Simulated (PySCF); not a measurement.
## Level sweep

Species: C4H3F.
SMILES: `FC=C1C=C1`

PySCF, dipoles from the SCF density, polarisabilities from static response with core orbitals frozen. Geometry: PBE0-D3(BJ)/def2-SVP; no solvent, vibrations or thermal averaging.

The anisotropy is √(½[(α1 − α2)² + (α2 − α3)² + (α3 − α1)²]).

| level | μ (D) | α (Å³) | anisotropy (Å³) |
| --- | --- | --- | --- |
| LDA/def2-SVPD | 3.118 | 7.07 | 4.48 |
| PBE/def2-SVPD | 3.070 | 7.04 | 4.52 |
| B3LYP/def2-SVPD | 3.242 | 6.95 | 4.45 |
| PBE0/def2-SVPD | 3.231 | 6.87 | 4.39 |
| BHandHLYP/def2-SVPD | 3.420 | 6.81 | 4.36 |
| CAM-B3LYP/def2-SVPD | 3.314 | 6.88 | 4.40 |
| wB97X-D/def2-SVPD | 3.271 | 6.90 | 4.33 |
| LC-wPBE/def2-SVPD | 3.289 | 6.73 | 4.31 |
| HF/def2-SVPD | 3.622 | 6.75 | 4.30 |
| PBE0/6-31G* | 2.980 | 5.53 | 5.11 |
| PBE0/def2-SVP | 3.039 | 5.82 | 4.71 |
| PBE0/6-31+G* | 3.277 | 6.61 | 4.69 |
| PBE0/aug-cc-pVDZ | 3.196 | 7.09 | 4.49 |
| PBE0/def2-TZVP | 3.146 | 6.63 | 4.64 |
| PBE0/def2-TZVPD | 3.180 | 7.09 | 4.45 |
| PBE0/aug-cc-pVTZ | 3.182 | 7.15 | 4.48 |

The dipole runs from 2.98 D (PBE0/6-31G*) to 3.62 D (HF/def2-SVPD). No reference polarisability is at hand; against PBE0 in the largest diffuse basis at hand (aug-cc-pVTZ) the other PBE0 rows deviate by 6-31G* -23%, def2-SVP -19%, 6-31+G* -8%, def2-SVPD -4%, aug-cc-pVDZ -1%, def2-TZVP -7%, def2-TZVPD -1%. In one basis (def2-SVPD) the functionals order the polarisability from LC-wPBE (lowest) to LDA (highest), a spread of 5%. With PBE0 the polarisability is 5.99 Å³ without diffuse functions (mean of 6-31G*, def2-SVP and def2-TZVP) and 6.96 Å³ with them (mean of 6-31+G*, def2-SVPD, aug-cc-pVDZ, def2-TZVPD and aug-cc-pVTZ).

Timing: 16 timed runs behind this (inputs of 8 atoms) needed 3.4 to 32 s of wall time each (median 14 s), on one thread of Arm Neoverse V1. Of these: TDDFT HF/def2-SVPD, 3.4 s; TDDFT PBE0/6-31+G*, 6.4 s; TDDFT BHandHLYP/def2-SVPD, 13 s; TDDFT CAM-B3LYP/def2-SVPD, 16 s; TDDFT PBE0/def2-TZVPD, 19 s; TDDFT PBE0/aug-cc-pVTZ, 32 s. This isn't a like-for-like benchmark. The hosts were shared with other jobs, which can slow a run.
